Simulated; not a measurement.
Born–Oppenheimer molecular dynamics of BFH4 (6 atoms, charge 0, multiplicity 1). It starts at the highest image of a converged band, a first-order saddle point between two minima.

These are results of RKS PBE0-D4/def2-SVP, not measurements.

- ensemble: NVE (velocity Verlet)
- time step: 0.5 fs
- steps asked: 200
- starting velocities drawn for: 100 K
- seed: 4960

Frames 2.5 fs apart, positions in Å, forces in eV/Å.

Velocities at 65 fs (Å/ps):

```
B 0.09 -3.28 -11.80
F -0.19 0.49 6.12
H -4.50 7.35 3.18
H 8.08 2.93 1.98
H -3.68 4.44 -4.21
H 2.74 11.22 10.21
```

```xyz
6
Properties=species:S:1:pos:R:3:forces:R:3 time_fs=65 energy_less_start_eV=-0.093 T=280
B 0.023 -0.330 -0.395 -1.34 -0.34 0.17
F 0.007 0.066 1.825 -0.08 0.26 -0.28
H 1.048 0.257 -0.446 0.45 0.29 -0.14
H -1.079 0.223 -0.448 0.65 -0.03 -0.07
H -0.034 -1.542 -0.465 0.25 0.11 0.10
H 0.108 -0.327 2.648 0.06 -0.30 0.21
6
Properties=species:S:1:pos:R:3:forces:R:3 time_fs=67.5 energy_less_start_eV=-0.097 T=288
B 0.020 -0.338 -0.424 -0.39 0.25 0.41
F 0.007 0.068 1.839 -0.03 0.06 0.13
H 1.049 0.282 -0.443 0.11 -0.05 -0.19
H -1.044 0.231 -0.446 0.05 0.16 -0.16
H -0.035 -1.532 -0.473 0.25 -0.32 -0.01
H 0.116 -0.306 2.678 0.01 -0.10 -0.17
6
Properties=species:S:1:pos:R:3:forces:R:3 time_fs=70 energy_less_start_eV=-0.075 T=245
B 0.015 -0.346 -0.451 0.74 0.45 0.55
F 0.006 0.070 1.855 -0.02 -0.01 0.26
H 1.055 0.304 -0.451 -0.30 -0.42 -0.23
H -1.006 0.248 -0.454 -0.59 0.33 -0.21
H -0.023 -1.539 -0.482 0.18 -0.32 -0.07
H 0.126 -0.293 2.700 -0.01 -0.03 -0.30
6
Properties=species:S:1:pos:R:3:forces:R:3 time_fs=72.5 energy_less_start_eV=-0.078 T=251
B 0.013 -0.351 -0.474 0.52 0.27 0.56
F 0.005 0.071 1.871 -0.09 0.20 -0.27
H 1.047 0.302 -0.473 -0.17 -0.40 -0.22
H -0.998 0.283 -0.474 -0.39 0.02 -0.21
H 0.001 -1.563 -0.495 0.06 0.14 -0.08
H 0.136 -0.283 2.707 0.07 -0.24 0.22
6
Properties=species:S:1:pos:R:3:forces:R:3 time_fs=75 energy_less_start_eV=-0.072 T=240
B 0.014 -0.354 -0.495 -0.45 0.14 0.46
F 0.004 0.074 1.886 -0.05 0.09 -0.06
H 1.030 0.279 -0.507 0.34 -0.05 -0.17
H -1.012 0.317 -0.506 0.21 -0.50 -0.16
H 0.027 -1.579 -0.513 -0.09 0.44 -0.05
H 0.149 -0.285 2.723 0.03 -0.12 -0.03
6
Properties=species:S:1:pos:R:3:forces:R:3 time_fs=77.5 energy_less_start_eV=-0.069 T=235
B 0.013 -0.357 -0.513 -0.64 0.26 0.28
F 0.003 0.077 1.901 0.01 -0.06 0.23
H 1.032 0.252 -0.552 0.51 0.17 -0.10
H -1.015 0.324 -0.547 0.35 -0.61 -0.07
H 0.049 -1.572 -0.532 -0.21 0.21 0.02
H 0.164 -0.294 2.736 -0.03 0.03 -0.36
6
Properties=species:S:1:pos:R:3:forces:R:3 time_fs=80 energy_less_start_eV=-0.086 T=266
B 0.009 -0.358 -0.529 0.39 0.49 0.05
F 0.002 0.079 1.917 -0.09 0.15 -0.28
H 1.061 0.233 -0.603 0.00 0.02 0.01
H -1.001 0.297 -0.592 -0.13 -0.20 0.01
H 0.058 -1.553 -0.551 -0.25 -0.27 0.09
H 0.179 -0.304 2.733 0.07 -0.18 0.11
6
Properties=species:S:1:pos:R:3:forces:R:3 time_fs=82.5 energy_less_start_eV=-0.069 T=235
B 0.007 -0.357 -0.546 1.34 0.22 -0.16
F 0.000 0.082 1.932 -0.08 0.13 -0.26
H 1.090 0.215 -0.652 -0.47 -0.10 0.13
H -0.994 0.258 -0.636 -0.63 0.28 0.05
H 0.053 -1.549 -0.565 -0.22 -0.37 0.17
H 0.197 -0.324 2.733 0.06 -0.16 0.06
6
Properties=species:S:1:pos:R:3:forces:R:3 time_fs=85 energy_less_start_eV=-0.078 T=250
B 0.011 -0.354 -0.563 0.75 -0.27 -0.29
F -0.001 0.086 1.946 0.04 -0.11 0.15
H 1.095 0.193 -0.695 -0.35 0.06 0.18
H -1.020 0.233 -0.677 -0.24 0.21 0.12
H 0.035 -1.565 -0.568 -0.15 0.03 0.22
H 0.218 -0.352 2.735 -0.05 0.08 -0.38
6
Properties=species:S:1:pos:R:3:forces:R:3 time_fs=87.5 energy_less_start_eV=-0.068 T=232
B 0.020 -0.353 -0.581 -0.69 -0.63 -0.30
F -0.003 0.089 1.960 -0.05 0.08 -0.20
H 1.080 0.175 -0.727 0.19 0.35 0.12
H -1.059 0.220 -0.710 0.54 -0.06 0.20
H 0.009 -1.579 -0.558 -0.03 0.36 0.22
H 0.237 -0.377 2.719 0.04 -0.10 -0.04
6
Properties=species:S:1:pos:R:3:forces:R:3 time_fs=90 energy_less_start_eV=-0.064 T=225
B 0.025 -0.355 -0.602 -1.13 -0.56 -0.18
F -0.005 0.092 1.974 -0.10 0.17 -0.34
H 1.075 0.177 -0.752 0.34 0.37 0.07
H -1.068 0.204 -0.732 0.69 -0.04 0.18
H -0.019 -1.574 -0.536 0.12 0.26 0.17
H 0.259 -0.408 2.698 0.09 -0.19 0.10
6
Properties=species:S:1:pos:R:3:forces:R:3 time_fs=92.5 energy_less_start_eV=-0.083 T=261
B 0.025 -0.361 -0.623 -0.14 -0.11 0.00
F -0.007 0.096 1.987 0.08 -0.16 0.11
H 1.087 0.199 -0.772 -0.14 0.01 0.08
H -1.040 0.187 -0.744 0.07 0.30 0.03
H -0.040 -1.555 -0.503 0.22 -0.18 0.12
H 0.284 -0.448 2.681 -0.09 0.14 -0.34
```

Of the whole run (100 fs, mean temperature of the second half 296 K): The conserved energy stayed within 0.071 meV per atom of its start (net change 0.039 meV per atom), so the integration is sound. The kinetic energy rose, since the run started high on the potential surface and went downhill. It ends in pieces (BH3 + FH), so much of that is their flight and rotation, not heat. A run of 0.1 ps of so small a system gives no equilibrium averages. The orbitals stay closed-shell, which can raise the energy where a bond breaks towards radicals; this wasn't checked here.

Run time: 2.2 min on 1 thread of AMD EPYC 7R43 64-Core Processor (Zen 3), on a shared host, peak memory 0.1 GiB.
